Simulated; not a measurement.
## A basis-limit estimate, worked out

An elementary step of C3H9N, singlet (C₃H₉N (CC(C)N) → C₃H₆ (C=CC) + NH₃; bonds formed: N1–H8; bonds broken: N1–C2, C5–H8). “Start” is the structure reached by relaxing down from the saddle towards the reactants; PBE0-D4/def2-TZVP structures. The saddle:

N1  (-1.302, 0.414, 0.357)
C2  (0.028, 0.081, -0.437)
H3  (-0.274, 0.111, -1.492)
C4  (0.448, -1.317, -0.041)
C5  (0.900, 1.168, 0.064)
H6  (1.876, 0.829, 0.411)
H7  (0.994, 2.023, -0.605)
H8  (-0.645, 1.082, 0.967)
H9  (-1.948, 0.974, -0.195)
H10  (-1.804, -0.362, 0.793)
H11  (0.725, -1.338, 1.017)
H12  (-0.327, -2.068, -0.220)
H13  (1.329, -1.598, -0.619)
(Å)

Computed with an electronic-structure code (basis: def2-TZVPP and def2-QZVPP); correlated methods freeze the cores.

Energies in eV:

| quantity | saddle | start |
| --- | --- | --- |
| Hartree–Fock, triple zeta (X = 3) | -4713.70744 | -4717.38591 |
| Hartree–Fock, quadruple zeta (X = 4) | -4713.94653 | -4717.62252 |
| MP2 correlation, X = 3 | -21.02242 | -20.49666 |
| MP2 correlation, X = 4 | -22.35202 | -21.82068 |
| CCSD(T) correlation, X = 3 | -22.99965 | -22.50924 |

Q: Work out the barrier at the basis limit: extrapolate Hartree–Fock as E(X) = E∞ + A exp(−7.88 √X) and the MP2 correlation as E(X) = E∞ + B X^−2.97 (the exponents that Neese and Valeev fitted for def2-TZVPP and QZVPP), then add CCSD(T) − MP2 in triple zeta.

A: Each step is linear, so take the differences first (saddle − start): Hartree–Fock 3.67847 (X = 3) and 3.67599 (X = 4); MP2 correlation -0.52576 and -0.53134; CCSD(T) correlation -0.49041.
Two points give E∞ = E(4) + w [E(4) − E(3)], with w = 1/(exp(7.88 (2 − √3)) − 1) = 0.1377 for Hartree–Fock and w = 1/((4/3)^2.97 − 1) = 0.7407 for the correlation.
Hartree–Fock: 3.67599 + 0.1377 × (-0.00248) = 3.6756 eV.
MP2 correlation: -0.53134 + 0.7407 × (-0.00558) = -0.5355 eV.
CCSD(T) − MP2: -0.49041 − (-0.52576) = 0.0353 eV.
Sum: 3.6756 + (-0.5355) + 0.0353 = 3.1754 eV, or 73.23 kcal/mol. Plain CCSD(T) in triple zeta gives 3.1881 eV, so the larger basis shifts the result by -0.0127 eV.

The T1 diagnostic stays at or below 0.013.

For scale, one of the runs: CCSD(T)/def2-TZVPP, 250 basis functions, launched by `dft run in.yaml --threads 4 --pin off --events-out ev --progress --plain --max-ram 9574MiB`. Hardware: 4 CPU threads of an AMD EPYC 9R45, shared host. Wall time 32 s; peak host memory 5.6 GiB.
